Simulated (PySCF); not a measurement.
**Static response to an electric field**

Species: tert-butylamine, C4H11N.
Numbering: `[CH3:1][C:2]([CH3:3])([CH3:4])[NH2:5]` (hydrogens: H6, H7, H8 on C1; H9, H10, H11 on C3; H12, H13, H14 on C4; H15, H16 on N5)

Structure used (GFN2-xTB), in Å, numbered top down from 1:
```
atom  x, y, z in Å
C1    -0.8334   -1.0971   -0.4791
C2     0.0032    0.0441    0.1239
C3    -0.3482    1.3625   -0.5688
C4     1.4935   -0.2545   -0.0529
N5    -0.2431    0.2193    1.5522
H6    -1.8965   -0.9045   -0.3392
H7    -0.6397   -1.1928   -1.5444
H8    -0.5889   -2.0440    0.0003
H9    -1.4124    1.5685   -0.4766
H10    0.2014    2.1759   -0.1036
H11   -0.0931    1.3192   -1.6242
H12    1.7505   -0.3053   -1.1073
H13    1.7513   -1.2033    0.4136
H14    2.0795    0.5306    0.4165
H15   -1.2236    0.4185    1.7202
H16   -0.0082   -0.6280    2.0581
```

Level: PBE0/def2-SVPD (PySCF), static field, nuclei fixed, core orbitals frozen in the response. The polarisability tensor in these axes (au):

```
x   60.63  0.15  0.18
y    0.15 60.65 -0.21
z    0.18 -0.21 59.31
```

Question: Give the principal values, the mean and the anisotropy Δα = √{½[(α1 − α2)² + (α2 − α3)² + (α1 − α3)²]}.

Answer: Principal values 59.25, 60.55 and 60.79 au; mean 60.20 au = 8.92 Å³ = 9.93 × 10⁻⁴⁰ C²·m²/J; Δα = 1.44 au (2 % of the mean).

Question: What is the dipole moment, and where does it point?

Answer: (-0.65, -0.88, -0.40) D, 1.17 D in size, pointing from the negative to the positive side. Measured along this direction, the outermost atoms are H10 and H14 at the negative end and H8, H6 and H7 at the positive end.

Question: What depolarisation ratio follows for Rayleigh scattering of linearly polarised light, taking the static tensor?

Answer: ρ = 3Δα²/(45ᾱ² + 4Δα²) = 6.2/(163070 + 8.3) = 3.82e-05.

Question: In TDDFT the mean static polarisability is Σ f/ω² over all singlet excitations (ω in hartree). How much of it do the 8 lowest give? Their energies (eV) and oscillator strengths: 6.17, 0.0359; 7.39, 0.0016; 7.40, 0.0009; 7.76, 0.0073; 8.06, 0.0244; 8.10, 0.0059; 8.63, 0.0832; 8.65, 0.0885.

Answer: They add up to 2.87 au, 4.8 % of the 60.20 au; the largest single term is 0.88 au, from the state at 8.65 eV. Terms in order: 0.70, 0.02, 0.01, 0.09, 0.28, 0.07, 0.83, 0.88 au. Higher excitations give the rest. The strengths listed sum to 0.248.

Question: Give the eigenvalues of the traceless quadrupole moment Θ = ½Σq(3rr − r²1), origin at the centre of nuclear charge.

Answer: -5.20, 1.76, 3.45 D·Å. The values depend on the origin, since the dipole doesn't vanish. The electronic extent ⟨r²⟩ about the same centre is 462 bohr², a root-mean-square distance of 1.75 Å for the 42 electrons.

Isolated species at its GFN2-xTB geometry, gas phase.

Time and hardware: the TDDFT PBE0/def2-SVPD run behind this (16 atoms in its input) took 26 s (wall time) on one thread (processor not recorded).
